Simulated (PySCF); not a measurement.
Run times of cluster calculations

Single jobs in PySCF with density fitting, those on clusters of several parts including the runs of the parts alone, on shared hosts, each launched as `OMP_NUM_THREADS=1 python cluster_run.py task.json out`; times are rough.

```
system (of a reaction: its main species)  parts or species                                                                                                   job  basis functions              threads × CPU  wall time  peak memory (GiB)
  boron trichloride and hydrogen cyanide                 2                                                                       core levels, SCAN, 3 core holes              143  1 × AMD EPYC 7R43 64-Core       24 s               0.46
                    CuCl and thiocyanate                 2                                          vibrations by differences of gradients, PBE0-D3(BJ)/def2-SVP               95  1 × AMD EPYC 7R43 64-Core    2.1 min               0.53
                               C2H8AlBO3                 1  excited states, CAM-B3LYP/def2-SVPD, 6 singlets, 2 triplets, polarisability, ionisation by delta-SCF              217  1 × AMD EPYC 7R43 64-Core      110 s                1.1
           sulfur difluoride and cyanide                 2                       interaction energy with counterpoise and decomposition, wB97M-D3(BJ)/def2-TZVPD              200  1 × AMD EPYC 7R43 64-Core       26 s               0.85
               fluoromethane and bromide                 2                                                                       core levels, SCAN, 2 core holes              147  1 × AMD EPYC 7R43 64-Core       17 s               0.49
```

```
system (of a reaction: its main species)  parts or species                                                                            job  basis functions              threads × CPU
       sulfur dioxide and dimethyl ether                 2  interaction energy with counterpoise and decomposition, PBE0-D3(BJ)/def2-SVPD              184  1 × AMD EPYC 7R43 64-Core
  sulfur trioxide and dimethyl sulfoxide                 2      interaction energy with counterpoise and decomposition, PBE0-D4/def2-SVPD              234  1 × AMD EPYC 7R43 64-Core
   boron trichloride and carbon monoxide                 2                                                core levels, SCAN, 3 core holes              138  1 × AMD EPYC 7R43 64-Core
```

**Question.** Estimate wall time and peak memory of the jobs in the second table.

**Answer.** sulfur dioxide and dimethyl ether, interaction energy with counterpoise and decomposition: 56 s, 0.72 GiB; sulfur trioxide and dimethyl sulfoxide, interaction energy with counterpoise and decomposition: 63 s, 0.66 GiB; boron trichloride and carbon monoxide, core levels: 39 s, 0.72 GiB.
